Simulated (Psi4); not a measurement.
**PBE0/def2-SVP run of SF2 (sulfur difluoride)**

Aim: the vertical ionisation energy of SF2 (sulfur difluoride) at PBE0/def2-SVP, from 2 runs. 

The calculation is run with Psi4 1.11.

4 further runs of the same task are left out: 4 set aside as unsound or not needed. Runs told in other sessions of the task aren't counted.

## 1. The molecule

The species is SF2 (3 atoms), meant as a singlet with charge 0. As SMILES, `FSF`. Geometry: relaxed at PBE0-D4/def2-TZVP.

Bond lengths: F1–S2 1.590 Å, S2–F3 1.590 Å. Angles: F1–S2–F3 98.6°.

## 2. The energy at PBE0/def2-SVP

job.inp reads:

```
memory 1.6 GB

molecule {
  0 1
  F      0.83174406     2.10978473     0.69050593
  S     -1.13759623     0.23910705    -0.59573616
  F      0.30583328    -2.34887288    -0.09476977
  units bohr
  symmetry c1
}

set {
  basis                def2-SVP
  puream               true
  scf_type             pk
  dft_radial_points    99
  dft_spherical_points 590
  d_convergence        1e-08
  e_convergence        1e-08
}

e_tot = energy('pbe0')
print_variables()
```

Command:

```bash
$ psi4 -n 1 job.inp job.out
```

job.out, shortened:

```text
[...]
  Running in c1 symmetry.
[...]
  Nuclear repulsion =  113.601141045020285
[...]
  Multiplicity = 1
[...]
  Nalpha       = 17
  Nbeta        = 17
[...]
    Number of basis functions: 46
[...]
   @RKS iter   1:  -597.15296076692402   -1.09807e-01   7.65639e-03 DIIS/ADIIS
[...]
   @RKS iter  10:  -597.19257450749978   -4.54747e-12   4.43060e-09 DIIS
[...]
    Orbital Energies [Eh]
    ---------------------
    Doubly Occupied:
       1A    -89.137529     2A    -24.811163     3A    -24.811091
       4A     -8.129736     5A     -6.075713     6A     -6.070922
       7A     -6.055785     8A     -1.281805     9A     -1.235709
      10A     -0.752286    11A     -0.579870    12A     -0.539144
      13A     -0.522068    14A     -0.471868    15A     -0.456775
      16A     -0.439369    17A     -0.259683
[...]
  @RKS Final Energy:  -597.19257450749978
   => Energetics <=
    Nuclear Repulsion Energy =            113.6011410450202845
    One-Electron Energy =               -1053.4899648921109474
    Two-Electron Energy =                 377.7088543387591244
    DFT Exchange-Correlation Energy =     -35.0126049991682322
    Empirical Dispersion Energy =           0.0000000000000000
    VV10 Nonlocal Energy =                  0.0000000000000000
    Total Energy =                       -597.1925745074997849
[...]
 Multipole Moments:
 ------------------------------------------------------------------------------------
     Multipole            Electronic (a.u.)      Nuclear  (a.u.)        Total (a.u.)
 ------------------------------------------------------------------------------------
 L = 1.  Multiply by 2.5417464519 to convert [e a0] to [Debye]
 Dipole X            :          0.3824203           -0.8932284           -0.5108081
 Dipole Y            :         -0.0715644            0.1671378            0.0955734
 Dipole Z            :         -0.0000000            0.0000000           -0.0000000
 Magnitude           :                                                    0.5196722
[...]
```

It took 6 s on 1 thread of Intel Xeon Platinum 8259CL at 2.50GHz (Skylake/Cascade Lake), shared host; peak memory 0.41 GiB.

## 3. The doublet cation, same level

input.inp reads:

```
memory 1600 MB

molecule geom {
  1 2
  F      0.83174406     2.10978473     0.69050593
  S     -1.13759623     0.23910705    -0.59573616
  F      0.30583328    -2.34887288    -0.09476977
  units au
  symmetry c1
}

set globals {
  basis                def2-SVP
  reference            uks
  puream               true
  scf_type             pk
  dft_radial_points    99
  dft_spherical_points 590
  d_convergence        1e-08
  e_convergence        1e-08
  maxiter              100
}

e_tot, wfn = energy('pbe0', return_wfn=True)
print_variables()
```

Command:

```bash
$ psi4 -i input.inp -o input.out -n 1
```

input.out, shortened:

```text
[...]
  Running in c1 symmetry.
[...]
  Nuclear repulsion =  113.601141045020285
[...]
  Multiplicity = 2
[...]
  Nalpha       = 17
  Nbeta        = 16
[...]
    Number of basis functions: 46
[...]
   @UKS iter   1:  -596.74142512648041    3.01728e-01   9.07609e-03 DIIS/ADIIS
[...]
   @UKS iter  12:  -596.81768878778746   -5.68434e-13   3.75941e-09 DIIS
[...]
   @S^2 Observed:                7.539204287E-01
[...]
    Orbital Energies [Eh]
    ---------------------
    Alpha Occupied:
       1A    -89.556683     2A    -25.153337     3A    -25.153265
       4A     -8.540546     5A     -6.482143     6A     -6.480865
       7A     -6.476982     8A     -1.618401     9A     -1.566790
      10A     -1.111110    11A     -0.905323    12A     -0.867777
      13A     -0.867375    14A     -0.802927    15A     -0.772535
      16A     -0.772088    17A     -0.642648
    Alpha Virtual:
      18A     -0.384816    19A     -0.347208    20A      0.008619
      21A      0.208910    22A      0.216796    23A      0.217092
      24A      0.283900    25A      0.311039    26A      0.340881
[...]
  @UKS Final Energy:  -596.81768878778746
   => Energetics <=
    Nuclear Repulsion Energy =            113.6011410450202845
    One-Electron Energy =               -1041.5414204467447234
    Two-Electron Energy =                 365.8029563073243366
    DFT Exchange-Correlation Energy =     -34.6803656933874151
    Empirical Dispersion Energy =           0.0000000000000000
    VV10 Nonlocal Energy =                  0.0000000000000000
    Total Energy =                       -596.8176887877874606
  UHF NO Occupations:
  HONO-2 :   15  A 1.9998072
  HONO-1 :   16  A 1.9984338
[...]
 Multipole Moments:
 ------------------------------------------------------------------------------------
     Multipole            Electronic (a.u.)      Nuclear  (a.u.)        Total (a.u.)
 ------------------------------------------------------------------------------------
 L = 1.  Multiply by 2.5417464519 to convert [e a0] to [Debye]
 Dipole X            :         -0.1870957           -0.8932284           -1.0803241
 Dipole Y            :          0.0350030            0.1671378            0.2021408
 Dipole Z            :         -0.0000000            0.0000000           -0.0000000
 Magnitude           :                                                    1.0990729
[...]
```

Wall time 8.4 s (1 thread of Intel Xeon Platinum 8259CL at 2.50GHz (Skylake/Cascade Lake), shared host); peak memory 0.41 GiB.

## 4. Summary of results

At PBE0/def2-SVP:

| quantity | value |
| --- | --- |
| singlet SF2: total energy | -597.19257 Eh |
| singlet SF2: dipole moment | 1.32 D |
| singlet SF2: HOMO energy | -7.07 eV |
| singlet SF2: LUMO energy | -1.26 eV |
| singlet SF2: HOMO–LUMO gap | 5.81 eV |
| doublet cation: total energy | -596.81769 Eh |
| doublet cation: HOMO energy (highest over α and β) | -17.49 eV |
| doublet cation: LUMO energy (lowest over α and β) | -13.26 eV |
| doublet cation: ⟨S²⟩ | 0.754 |
| vertical ionisation energy (to the doublet cation) | 10.201 eV |

Removing an electron at fixed nuclei costs 10.20 eV (235 kcal/mol). −ε(HOMO) before ionisation, 7.07 eV, is 3.13 eV below this ionisation energy.
